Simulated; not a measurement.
Input (B3LYP-D3(BJ)/def2-TZVP):

Input:
```yaml
crystal:
  periodic: [false, false, false]
  atoms:
    - {symbol: C, position_ang: [-0.03960134, 0.01301822, -0.03083953]}
    - {symbol: F, position_ang: [1.30808183, -0.18023406, -0.15545026]}
    - {symbol: H, position_ang: [-0.30213308, -0.14586969, 1.08427120]}
    - {symbol: H, position_ang: [-0.25283472, 1.06814106, -0.30213194]}
    - {symbol: H, position_ang: [-0.55452099, -0.70300932, -0.61005129]}
basis:
  gaussian:
    orbitals: def2-TZVP
hamiltonian:
  xc: b3lyp
  dispersion: d3bj
magnetization: {spin_polarized: true, initial_magnetization: 2}
relax: {f_tol: 0.002, max_steps: 150}
```

Output:

```
WARN dft: RAYON_NUM_THREADS=1 ignored (pool sized by the plan → 1); use --threads N
Functional definition: B3LYP
integrals: 0.01 GiB planned
468 factors; their error is unknown
mean field: 0.19 GiB planned
mean field evaluation 1: about -3791.0350 eV, gradient 3.0e1 eV
mean field evaluation 2: about -3787.3097 eV, gradient 4.1e1 eV
mean field evaluation 4: about -3795.1734 eV, gradient 4.3e0 eV
mean field evaluation 8: about -3795.2730 eV, gradient 1.3e-1 eV
mean field evaluation 16: about -3795.2793 eV, gradient 5.4e-3 eV
mean field evaluation 32: about -3794.9926 eV, gradient 4.8e0 eV
mean field -3795.27932424 eV, -139.4739426330 hartree, gradient 1.5e-5 eV, S^2 2.004073; 4 other end points of the search recorded, 0 dependent functions left out
the calculation of the forces begins
reference -3795.27953962 eV, -139.4739505482 hartree; 10, 8 occupied and 70, 72 virtual orbitals, 468 factors
relax step   1: F+E_penalty+E_count = -3795.33696923 eV  Δ(F+E_penalty+E_count) = +0.000e0 eV  max|allowed force component| = 3.199e0 eV/Å  Δτ_max = 0.0000 Å  (101 SCF iters, accepted)
these checks for a lower state are left out or cut short: starts, cluster_reference, orbital_swaps, neighbouring_geometries, increment
integrals: 0.01 GiB planned
468 factors; their error is unknown
mean field: 0.19 GiB planned
mean field -3796.00049939 eV, -139.5004453312 hartree, gradient 3.4e-5 eV, S^2 2.004847; 0 other end points of the search recorded, 0 dependent functions left out
the calculation of the forces begins
reference -3796.00069610 eV, -139.5004525600 hartree; 10, 8 occupied and 70, 72 virtual orbitals, 468 factors
relax step   2: F+E_penalty+E_count = -3796.05814981 eV  Δ(F+E_penalty+E_count) = -7.212e-1 eV  max|allowed force component| = 4.937e0 eV/Å  Δτ_max = 0.0909 Å  (43 SCF iters, accepted)
these checks for a lower state are left out or cut short: starts, cluster_reference, orbital_swaps, neighbouring_geometries, increment
integrals: 0.01 GiB planned
468 factors; their error is unknown
mean field: 0.19 GiB planned
mean field -3797.00192568 eV, -139.5372470685 hartree, gradient 1.6e-5 eV, S^2 2.007648; 0 other end points of the search recorded, 0 dependent functions left out
the calculation of the forces begins
reference -3797.00212043 eV, -139.5372542253 hartree; 10, 8 occupied and 70, 72 virtual orbitals, 468 factors
relax step   3: F+E_penalty+E_count = -3797.06657598 eV  Δ(F+E_penalty+E_count) = -1.008e0 eV  max|allowed force component| = 3.097e0 eV/Å  Δτ_max = 0.1927 Å  (37 SCF iters, accepted)
these checks for a lower state are left out or cut short: starts, cluster_reference, orbital_swaps, neighbouring_geometries, increment
integrals: 0.01 GiB planned
468 factors; their error is unknown
mean field: 0.19 GiB planned
mean field evaluation 64: about -3797.6091 eV, gradient 2.0e-3 eV
mean field -3797.60911786 eV, -139.5595609694 hartree, gradient 1.3e-5 eV, S^2 2.007699; 0 other end points of the search recorded, 0 dependent functions left out
the calculation of the forces begins
reference -3797.60930376 eV, -139.5595678012 hartree; 10, 8 occupied and 70, 72 virtual orbitals, 468 factors
relax step   4: F+E_penalty+E_count = -3797.68189364 eV  Δ(F+E_penalty+E_count) = -6.153e-1 eV  max|allowed force component| = 3.587e0 eV/Å  Δτ_max = 0.1693 Å  (39 SCF iters, accepted)
these checks for a lower state are left out or cut short: starts, cluster_reference, orbital_swaps, neighbouring_geometries, increment
integrals: 0.01 GiB planned
468 factors; their error is unknown
mean field: 0.19 GiB planned
mean field -3798.26369630 eV, -139.5836162833 hartree, gradient 6.2e-6 eV, S^2 2.005788; 0 other end points of the search recorded, 0 dependent functions left out
the calculation of the forces begins
reference -3798.26387922 eV, -139.5836230057 hartree; 10, 8 occupied and 70, 72 virtual orbitals, 468 factors
relax step   5: F+E_penalty+E_count = -3798.33583569 eV  Δ(F+E_penalty+E_count) = -6.539e-1 eV  max|allowed force component| = 4.514e0 eV/Å  Δτ_max = 0.1807 Å  (37 SCF iters, accepted)
these checks for a lower state are left out or cut short: starts, cluster_reference, orbital_swaps, neighbouring_geometries, increment
integrals: 0.01 GiB planned
[...]
these checks for a lower state are left out or cut short: starts, cluster_reference, orbital_swaps, neighbouring_geometries, increment
integrals: 0.01 GiB planned
468 factors; their error is unknown
mean field: 0.19 GiB planned
mean field evaluation 96: about -3799.6563 eV, gradient 2.2e-3 eV
mean field -3799.65628629 eV, -139.6347930217 hartree, gradient 2.3e-5 eV, S^2 2.003654; 0 other end points of the search recorded, 0 dependent functions left out
the calculation of the forces begins
reference -3799.65647931 eV, -139.6348001151 hartree; 10, 8 occupied and 70, 72 virtual orbitals, 468 factors
relax step   8: F+E_penalty+E_count = -3799.72180023 eV  Δ(F+E_penalty+E_count) = -1.056e-1 eV  max|allowed force component| = 7.824e-1 eV/Å  Δτ_max = 0.1924 Å  (34 SCF iters, accepted)
these checks for a lower state are left out or cut short: starts, cluster_reference, orbital_swaps, neighbouring_geometries, increment
integrals: 0.01 GiB planned
468 factors; their error is unknown
mean field: 0.19 GiB planned
mean field -3799.71659627 eV, -139.6370093725 hartree, gradient 9.9e-6 eV, S^2 2.003634; 0 other end points of the search recorded, 0 dependent functions left out
the calculation of the forces begins
reference -3799.71678986 eV, -139.6370164869 hartree; 10, 8 occupied and 70, 72 virtual orbitals, 468 factors
relax step   9: F+E_penalty+E_count = -3799.77862234 eV  Δ(F+E_penalty+E_count) = -5.682e-2 eV  max|allowed force component| = 5.157e-1 eV/Å  Δτ_max = 0.1914 Å  (29 SCF iters, accepted)
these checks for a lower state are left out or cut short: starts, cluster_reference, orbital_swaps, neighbouring_geometries, increment
integrals: 0.01 GiB planned
468 factors; their error is unknown
mean field: 0.19 GiB planned
mean field -3799.72269077 eV, -139.6372333412 hartree, gradient 2.0e-5 eV, S^2 2.003535; 0 other end points of the search recorded, 0 dependent functions left out
the calculation of the forces begins
reference -3799.72288710 eV, -139.6372405562 hartree; 10, 8 occupied and 70, 72 virtual orbitals, 468 factors
relax step  10: F+E_penalty+E_count = -3799.78276162 eV  Δ(F+E_penalty+E_count) = -4.139e-3 eV  max|allowed force component| = 7.614e-1 eV/Å  Δτ_max = 0.1013 Å  (29 SCF iters, accepted)
these checks for a lower state are left out or cut short: starts, cluster_reference, orbital_swaps, neighbouring_geometries, increment
integrals: 0.01 GiB planned
468 factors; their error is unknown
mean field: 0.19 GiB planned
mean field -3799.73589056 eV, -139.6377184245 hartree, gradient 1.9e-5 eV, S^2 2.003650; 0 other end points of the search recorded, 0 dependent functions left out
the calculation of the forces begins
reference -3799.73608806 eV, -139.6377256827 hartree; 10, 8 occupied and 70, 72 virtual orbitals, 468 factors
relax step  11: F+E_penalty+E_count = -3799.79378566 eV  Δ(F+E_penalty+E_count) = -1.102e-2 eV  max|allowed force component| = 7.680e-2 eV/Å  Δτ_max = 0.1138 Å  (31 SCF iters, accepted)
these checks for a lower state are left out or cut short: starts, cluster_reference, orbital_swaps, neighbouring_geometries, increment
integrals: 0.01 GiB planned
468 factors; their error is unknown
mean field: 0.19 GiB planned
mean field -3799.73847411 eV, -139.6378133683 hartree, gradient 2.0e-5 eV, S^2 2.003687; 0 other end points of the search recorded, 0 dependent functions left out
the calculation of the forces begins
reference -3799.73867281 eV, -139.6378206706 hartree; 10, 8 occupied and 70, 72 virtual orbitals, 468 factors
relax step  12: F+E_penalty+E_count = -3799.79546726 eV  Δ(F+E_penalty+E_count) = -1.682e-3 eV  max|allowed force component| = 9.219e-2 eV/Å  Δτ_max = 0.0543 Å  (29 SCF iters, accepted)
these checks for a lower state are left out or cut short: starts, cluster_reference, orbital_swaps, neighbouring_geometries, increment
integrals: 0.01 GiB planned
468 factors; their error is unknown
mean field: 0.19 GiB planned
mean field evaluation 128: about -3799.7395 eV, gradient 6.8e-2 eV
mean field -3799.74173065 eV, -139.6379330438 hartree, gradient 2.1e-5 eV, S^2 2.003706; 0 other end points of the search recorded, 0 dependent functions left out
the calculation of the forces begins
reference -3799.74193435 eV, -139.6379405298 hartree; 10, 8 occupied and 70, 72 virtual orbitals, 468 factors
relax step  13: F+E_penalty+E_count = -3799.79717563 eV  Δ(F+E_penalty+E_count) = -1.708e-3 eV  max|allowed force component| = 1.558e-1 eV/Å  Δτ_max = 0.1063 Å  (28 SCF iters, accepted)
these checks for a lower state are left out or cut short: starts, cluster_reference, orbital_swaps, neighbouring_geometries, increment
integrals: 0.01 GiB planned
468 factors; their error is unknown
mean field: 0.19 GiB planned
mean field -3799.74239998 eV, -139.6379576415 hartree, gradient 2.0e-5 eV, S^2 2.003686; 0 other end points of the search recorded, 0 dependent functions left out
the calculation of the forces begins
reference -3799.74260462 eV, -139.6379651618 hartree; 10, 8 occupied and 70, 72 virtual orbitals, 468 factors
relax step  14: F+E_penalty+E_count = -3799.79763221 eV  Δ(F+E_penalty+E_count) = -4.566e-4 eV  max|allowed force component| = 7.297e-2 eV/Å  Δτ_max = 0.0174 Å  (29 SCF iters, accepted)
these checks for a lower state are left out or cut short: starts, cluster_reference, orbital_swaps, neighbouring_geometries, increment
integrals: 0.01 GiB planned
468 factors; their error is unknown
mean field: 0.19 GiB planned
mean field -3799.74207315 eV, -139.6379456305 hartree, gradient 2.0e-5 eV, S^2 2.003685; 0 other end points of the search recorded, 0 dependent functions left out
the calculation of the forces begins
reference -3799.74227903 eV, -139.6379531965 hartree; 10, 8 occupied and 70, 72 virtual orbitals, 468 factors
relax step  15: F+E_penalty+E_count = -3799.79701355 eV  Δ(F+E_penalty+E_count) = +6.187e-4 eV  max|allowed force component| = 2.975e-1 eV/Å  Δτ_max = 0.0330 Å  (29 SCF iters, rejected (line search))
these checks for a lower state are left out or cut short: starts, cluster_reference, orbital_swaps, neighbouring_geometries, increment
integrals: 0.01 GiB planned
468 factors; their error is unknown
mean field: 0.19 GiB planned
mean field -3799.74276792 eV, -139.6379711628 hartree, gradient 2.0e-5 eV, S^2 2.003697; 0 other end points of the search recorded, 0 dependent functions left out
the calculation of the forces begins
reference -3799.74297325 eV, -139.6379787088 hartree; 10, 8 occupied and 70, 72 virtual orbitals, 468 factors
relax step  16: F+E_penalty+E_count = -3799.79784323 eV  Δ(F+E_penalty+E_count) = -2.110e-4 eV  max|allowed force component| = 8.919e-3 eV/Å  Δτ_max = 0.0157 Å  (29 SCF iters, accepted)
these checks for a lower state are left out or cut short: starts, cluster_reference, orbital_swaps, neighbouring_geometries, increment
integrals: 0.01 GiB planned
468 factors; their error is unknown
mean field: 0.19 GiB planned
mean field evaluation 160: about -3799.7431 eV, gradient 2.0e-5 eV
mean field -3799.74312134 eV, -139.6379841508 hartree, gradient 2.0e-5 eV, S^2 2.003703; 0 other end points of the search recorded, 0 dependent functions left out
the calculation of the forces begins
reference -3799.74332735 eV, -139.6379917215 hartree; 10, 8 occupied and 70, 72 virtual orbitals, 468 factors
relax step  17: F+E_penalty+E_count = -3799.79791413 eV  Δ(F+E_penalty+E_count) = -7.089e-5 eV  max|allowed force component| = 1.197e-2 eV/Å  Δτ_max = 0.0233 Å  (30 SCF iters, accepted)
these checks for a lower state are left out or cut short: starts, cluster_reference, orbital_swaps, neighbouring_geometries, increment
integrals: 0.01 GiB planned
468 factors; their error is unknown
mean field: 0.19 GiB planned
mean field -3799.74333022 eV, -139.6379918272 hartree, gradient 2.0e-5 eV, S^2 2.003710; 0 other end points of the search recorded, 0 dependent functions left out
the calculation of the forces begins
reference -3799.74353667 eV, -139.6379994140 hartree; 10, 8 occupied and 70, 72 virtual orbitals, 468 factors
relax step  18: F+E_penalty+E_count = -3799.79792523 eV  Δ(F+E_penalty+E_count) = -1.111e-5 eV  max|allowed force component| = 1.059e-2 eV/Å  Δτ_max = 0.0162 Å  (31 SCF iters, accepted)
these checks for a lower state are left out or cut short: starts, cluster_reference, orbital_swaps, neighbouring_geometries, increment
integrals: 0.01 GiB planned
468 factors; their error is unknown
mean field: 0.19 GiB planned
mean field -3799.74334079 eV, -139.6379922153 hartree, gradient 9.4e-6 eV, S^2 2.003705; 0 other end points of the search recorded, 0 dependent functions left out
the calculation of the forces begins
reference -3799.74354723 eV, -139.6379998021 hartree; 10, 8 occupied and 70, 72 virtual orbitals, 468 factors
relax step  19: F+E_penalty+E_count = -3799.79793168 eV  Δ(F+E_penalty+E_count) = -6.445e-6 eV  max|allowed force component| = 1.766e-3 eV/Å  Δτ_max = 0.0005 Å  (22 SCF iters, accepted)
integrals: 0.01 GiB planned
468 factors; their error is unknown
mean field: 0.19 GiB planned
mean field evaluation 192: about -3799.7433 eV, gradient 5.6e-5 eV
mean field -3799.74334079 eV, -139.6379922153 hartree, gradient 9.5e-6 eV, S^2 2.003705; 1 other end points of the search recorded, 0 dependent functions left out
the calculation of the forces begins
reference -3799.74354723 eV, -139.6379998021 hartree; 10, 8 occupied and 70, 72 virtual orbitals, 468 factors
Total energy: -3799.79813813 eV, -139.6400059805 hartree
Atom 0 at     0.001122     0.150948    -0.802698 Å, force    -0.000810     0.000821    -0.001197 eV/Å
Atom 1 at     1.079461    -0.192173    -0.084444 Å, force    -0.000262    -0.000005     0.000169 eV/Å
Atom 2 at     0.048866    -0.389774     2.628587 Å, force    -0.000018     0.000001     0.000049 eV/Å
Atom 3 at    -0.350852     1.159476    -0.641030 Å, force     0.000849     0.000949     0.000870 eV/Å
Atom 4 at    -0.619605    -0.676431    -1.114616 Å, force     0.000241    -0.001766     0.000109 eV/Å
Dipole moment:    -0.259605     0.058627    -0.080971 e Å
```
